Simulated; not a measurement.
Compare A (`CSC=O`) with its isomer B (`CC(O)=S`).

Calculated with an electronic-structure code (gas phase, PBE0-D4/def2-TZVP geometries, no zero-point term in ΔE). CCSD(T)/CBS adds triple-zeta CCSD(T) − MP2 to the extrapolated MP2 energy (def2 sets, frozen cores). Functionals use def2-TZVPP. B3LYP here is the variant with VWN-RPA as its local correlation; programs differ in this. One conformer a species, not always the lowest.

Question: Which is lower in electronic energy at CCSD(T)/CBS, and by how much? (Estimate.)

Answer: Computed: B, by 3.8 kcal/mol.

Question: Give E(B) − E(A) in kcal/mol with B3LYP-D4, CCSD(T)/def2-SVP, BLYP-D4, CCSD/def2-TZVPP, HF/def2-TZVPP, LDA (SPW92), CCSD(T)/def2-TZVPP. (Estimate.)

Answer: Computed: B3LYP-D4 -2.0, CCSD(T)/def2-SVP -3.9, BLYP-D4 -0.5, CCSD/def2-TZVPP -3.6, HF/def2-TZVPP -3.1, LDA (SPW92) -5.5, CCSD(T)/def2-TZVPP -3.6. None reverses the order clearly.

Question: Does the order hold for the free energy at 298.15 K (harmonic terms from PBE0-D4)? (Best estimate.)

Answer: Computed: Yes: G(B) − G(A) = -2.0 kcal/mol, for one conformer each.

Largest T1 diagnostic: 0.017.

From PBE to PBE0 (25 % exact exchange), in def2-TZVPP and without D4, E(B) − E(A) moves by −1.5 kcal/mol. Leaving LDA and LC-ωPBE aside and taking each functional with its dispersion term where it has one, the values, not all of them listed here, spread over 3.6 kcal/mol, from PBE-QIDH to revPBE-D4. LDA lies −3.9 kcal/mol from PBE without D4.

Wall-clock times of runs on species here (8 atoms): BLYP-D4/def2-TZVPP single point (2 runs), 1.9 to 2.1 s each; PBE-D4/def2-TZVPP single point (2 runs), 2.3 to 2.6 s each; B3LYP-D4/def2-TZVPP single point (2 runs), 3.4 to 3.8 s each; PBE0-D4/def2-TZVP vibrational analysis (2 runs), 93 to 98 s each. They ran on 2 threads of Arm Neoverse V1. The hosts were shared, so the times are rough. The program was a development build.
